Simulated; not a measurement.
# Smallest direct gap on the k points sampled of tetradymite Sb2Te3 at several levels of theory

No measured value is used here.

```
level (code)        value (eV)  cell (Å³/atom)
------------------  ----------  --------------
LDA+SOC          0.12           31.75
PBE                 ?           31.75
rVV10            0.04           34.17
r²SCAN-D4        0.33           33.05
HSE06            0.27           31.75
```

**Question.** What belongs in the gaps?

**Answer.** 
- PBE, value (eV): 0.01

Computed values are for a static lattice. Spin–orbit coupling is included only where a level's name says +SOC; with heavier elements it mostly lowers gaps and can invert bands.  Values are at the measured cell (atoms relaxed with PBEsol); rVV10 at the level's own relaxed cell; r²SCAN-D4 at the level's own equilibrium cell. The k mesh is 10×10×10 (HSE06: 6×6×6). The direct gap can be smaller between the sampled points, so each value is an upper bound for its level, and one near zero doesn't show that the bands stay apart. Cutoffs differ between the levels. The program's density-functional and Hartree–Fock values are scalar-relativistic unless marked +SOC, with PAW data made under PBE.
